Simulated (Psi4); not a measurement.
# [CHO2]− (formate(1-)): B3LYP/cc-pCVQZ (density fitting, sweep point 7)

Aim: the vertical ionisation energy of [CHO2]− (formate(1-)) at B3LYP/cc-pCVQZ (density fitting, sweep point 7), from 2 runs. 

The results are computed with Psi4 1.11.

## 1. The structure to begin with

The species is [CHO2]− (4 atoms), meant as a singlet with charge -1. As SMILES, `O=C[O-]`. The coordinates come from a PBE0-D4/def2-TZVPD relaxation.

Bond lengths: O1–C2 1.246 Å, C2–O3 1.246 Å, C2–H4 1.139 Å. Angles: O1–C2–O3 130.4°, O1–C2–H4 114.8°, O3–C2–H4 114.8°.

## 2. A single-point energy at B3LYP/cc-pCVQZ (density fitting, sweep point 7)

Input file job.in:

```
memory 1.6 GB

molecule {
  -1 1
  O     -1.183780     0.021190     0.418310
  C     -0.008510    -0.020630     0.007780
  O      0.790720    -0.973690    -0.058790
  H      0.401570     0.973130    -0.367300
  symmetry c1
}

set globals {
  reference            rks
  puream               true
  scf_type             df
  dft_radial_points    99
  dft_spherical_points 590
}

energy("b3lyp/cc-pCVQZ")
```

Run with:

```console
$ psi4 -i job.in -o job.out -n 1
```

job.out, shortened:

```text
[...]
  Running in c1 symmetry.
[...]
  Nuclear repulsion =   62.760027848885883
[...]
  Multiplicity = 1
[...]
  Nalpha       = 12
  Nbeta        = 12
[...]
    Number of basis functions: 282
[...]
   @DF-RKS iter   1:  -188.98221776949069   -3.19094e-01   3.20944e-03 DIIS/ADIIS
[...]
   @DF-RKS iter   8:  -189.29709729215446   -5.51270e-09   3.74786e-07 DIIS
[...]
    Orbital Energies [Eh]
    ---------------------
    Doubly Occupied:
       1A    -18.852627     2A    -18.852582     3A    -10.040102
       4A     -0.809286     5A     -0.727352     6A     -0.328138
       7A     -0.226547     8A     -0.193407     9A     -0.179286
      10A     -0.044040    11A     -0.031900    12A     -0.026017
[...]
  @DF-RKS Final Energy:  -189.29709729215446
   => Energetics <=
    Nuclear Repulsion Energy =             62.7600278488858834
    One-Electron Energy =                -389.9978199867080093
    Two-Electron Energy =                 156.7235736196601295
    DFT Exchange-Correlation Energy =     -18.7828787739924685
    Empirical Dispersion Energy =           0.0000000000000000
    VV10 Nonlocal Energy =                  0.0000000000000000
    Total Energy =                       -189.2970972921544615
[...]
 Multipole Moments:
 ------------------------------------------------------------------------------------
     Multipole            Electronic (a.u.)      Nuclear  (a.u.)        Total (a.u.)
 ------------------------------------------------------------------------------------
 L = 1.  Multiply by 2.5417464519 to convert [e a0] to [Debye]
 Dipole X            :         -0.3505386            0.5005258            0.1499872
 Dipole Y            :         -0.8499186            1.2129304            0.3630118
 Dipole Z            :          0.3207228           -0.4578112           -0.1370884
 Magnitude           :                                                    0.4160132
[...]
```

Run time: 14 s. Hardware: 1 thread of Intel Xeon 6975P-C (Granite Rapids), shared host; peak memory 0.95 GiB.

## 3. Doublet neutral CHO2 at the same level

Input file cho2.dat:

```
memory 1600 mb

molecule m {
  0 2
  O     -1.183780     0.021190     0.418310
  C     -0.008510    -0.020630     0.007780
  O      0.790720    -0.973690    -0.058790
  H      0.401570     0.973130    -0.367300
  units angstrom
  symmetry c1
}

set {
  basis                cc-pCVQZ
  reference            uks
  puream               true
  scf_type             df
  dft_radial_points    99
  dft_spherical_points 590
  maxiter              100
}

E = energy('b3lyp')
print_variables()
```

Run with:

```console
$ psi4 -n 1 cho2.dat cho2.out
```

cho2.out, shortened:

```text
[...]
  Running in c1 symmetry.
[...]
  Nuclear repulsion =   62.760027848885883
[...]
  Multiplicity = 2
[...]
  Nalpha       = 12
  Nbeta        = 11
[...]
    Number of basis functions: 282
[...]
   @DF-UKS iter   1:  -189.03381434891975   -3.70690e-01   2.15393e-03 ADIIS/DIIS
[...]
   @DF-UKS iter   9:  -189.16587328508265   -1.32612e-07   3.91590e-07 DIIS
[...]
   @S^2 Observed:                7.570484757E-01
[...]
    Orbital Energies [Eh]
    ---------------------
    Alpha Occupied:
       1A    -19.199853     2A    -19.199840     3A    -10.349017
       4A     -1.140747     5A     -1.063504     6A     -0.653430
       7A     -0.541511     8A     -0.515723     9A     -0.486158
      10A     -0.368270    11A     -0.367988    12A     -0.359393
    Alpha Virtual:
      13A     -0.033871    14A      0.025279    15A      0.099399
      16A      0.129253    17A      0.180030    18A      0.238896
      19A      0.288784    20A      0.322689    21A      0.345675
      22A      0.367853    23A      0.395654    24A      0.405580
      25A      0.424659    26A      0.488835    27A      0.492080
[...]
  @DF-UKS Final Energy:  -189.16587328508265
   => Energetics <=
    Nuclear Repulsion Energy =             62.7600278488858834
    One-Electron Energy =                -382.6647204100980275
    Two-Electron Energy =                 149.2379206148052617
    DFT Exchange-Correlation Energy =     -18.4991013386757928
    Empirical Dispersion Energy =           0.0000000000000000
    VV10 Nonlocal Energy =                  0.0000000000000000
    Total Energy =                       -189.1658732850826539
[...]
 Multipole Moments:
 ------------------------------------------------------------------------------------
     Multipole            Electronic (a.u.)      Nuclear  (a.u.)        Total (a.u.)
 ------------------------------------------------------------------------------------
 L = 1.  Multiply by 2.5417464519 to convert [e a0] to [Debye]
 Dipole X            :         -0.2148140            0.5005258            0.2857118
 Dipole Y            :         -0.5204114            1.2129304            0.6925190
 Dipole Z            :          0.1964417           -0.4578112           -0.2613695
 Magnitude           :                                                    0.7934279
[...]
```

It took 23 s on 1 thread of Intel Xeon 6975P-C (Granite Rapids), shared host; peak memory 0.97 GiB.

## 4. What came out

Level: B3LYP/cc-pCVQZ (density fitting, sweep point 7).

```
                                                              quantity          value
                                         singlet [CHO2]−: total energy  -189.29710 Eh
                                          singlet [CHO2]−: HOMO energy       -0.71 eV
                                          singlet [CHO2]−: LUMO energy        6.40 eV
singlet [CHO2]−: HOMO–LUMO gap (to an unbound level, set by the basis)        7.10 eV
                                    doublet neutral CHO2: total energy  -189.16587 Eh
                                   doublet neutral CHO2: dipole moment         2.02 D
              doublet neutral CHO2: HOMO energy (highest over α and β)       -8.40 eV
               doublet neutral CHO2: LUMO energy (lowest over α and β)       -6.50 eV
                                            doublet neutral CHO2: ⟨S²⟩          0.757
                   vertical detachment energy (to the doublet neutral)       3.571 eV
```

In words: Removing an electron at fixed nuclei costs 3.57 eV (82 kcal/mol). The negative HOMO energy of the first species, 0.71 eV, lies 2.86 eV below that difference.
